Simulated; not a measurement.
in.yaml

```yaml
crystal:
  periodic: [false, false, false]
  atoms:
    - {symbol: C, position_ang: [0.000000, 0.000000, -2.917614]}
    - {symbol: Mg, position_ang: [0.000000, 0.000000, -0.820693]}
    - {symbol: H, position_ang: [0.000000, 0.000000, 3.738307]}
basis:
  gaussian: {orbitals: 6-31G}
magnetization: {spin_polarized: true, initial_magnetization: 1}
hamiltonian: {xc: {name: PBE}}
output: {orbitals: {seedname: orbitals}}
```

```sh
$ dft run in.yaml --threads 1 --pin off --events-out ev --progress --plain --max-ram 2393MiB
```

The program prints:

```
291 factors; integrals over basis functions are off by at most 4.8e-4 eV
mean field evaluation 1: about -6444.1711 eV, gradient 5.4e1 eV
mean field evaluation 2: about -6344.7748 eV, gradient 3.3e1 eV
mean field evaluation 4: about -6386.0596 eV, gradient 9.2e1 eV
mean field evaluation 8: about -6481.3477 eV, gradient 1.5e0 eV
mean field evaluation 16: about -6483.6297 eV, gradient 1.9e-2 eV
mean field evaluation 32: about -6481.3819 eV, gradient 3.4e-3 eV
mean field evaluation 64: about -6483.2252 eV, gradient 2.3e0 eV
mean field -6483.62969317 eV, -238.2689964619 hartree, gradient 3.9e-6 eV, S^2 2.157022; 9 other end points of the search recorded, 0 dependent functions left out
reference -6483.62974147 eV, -238.2689982368 hartree; 10, 9 occupied and 14, 15 virtual orbitals, 291 factors
Total energy: -6483.62974147 eV, -238.2689982368 hartree
```

Ran on 1 thread of Arm Neoverse V1, shared host: 3.6 s wall, 0.15 GiB peak host memory.
